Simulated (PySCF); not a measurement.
Gas-phase reaction: 6 CH3COOH → C3H4 (propyne) + 6 HCOOH + C3H8

Energies from PySCF, thermal terms from the rigid-rotor harmonic-oscillator model, ideal gas at 1 bar. The comparison is the NASA 1993 polynomial table, which mixes measured and estimated data. † marks an energy on the PBE0/def2-TZVP geometry and frequencies; other levels use their own. CCSD(T) freezes the core. 6-31G* has spherical d functions here. All species are closed-shell singlets. B3LYP is the form with VWN-RPA correlation. CCSD(T) isn't extrapolated to the basis-set limit; its ΔH°(298 K) is 392.9 kJ in def2-SVP and 387.2 kJ in def2-TZVPP. The harmonic model lacks anharmonicity and excited electronic states, which grow with temperature; levels with a mode under 35 cm⁻¹ are left out. Internal rotation in CH3COOH, HCOOH, C3H8 is treated as a harmonic vibration of one conformer, which makes the entropy rough.

| level | ΔH°(298 K), kJ | minus table | ΔG°(2000 K), kJ |
|---|---|---|---|
| table | 401.9 | - | -230.9 |
| B3LYP/def2-TZVP† | 368.4 | -33.5 | -129.9 |
| CCSD(T)/def2-SVP† | 392.9 | -9.0 | -105.4 |
| CCSD(T)/def2-TZVPP† | 387.2 | -14.7 | -111.1 |
| HF/6-31G* | 411.6 | 9.7 | -123.3 |
| M06-2X/def2-TZVP† | 406.6 | 4.7 | -91.7 |
| PBE/def2-TZVP† | 395.3 | -6.6 | -103.0 |
| PBE0/def2-SVP† | 455.8 | 53.9 | -42.6 |
| PBE0/def2-TZVP | 427.6 | 25.7 | -70.7 |
| LDA/def2-TZVP† | 500.1 | 98.2 | 1.8 |
| ωB97M-V/def2-TZVP† | 415.0 | 13.1 | -83.3 |
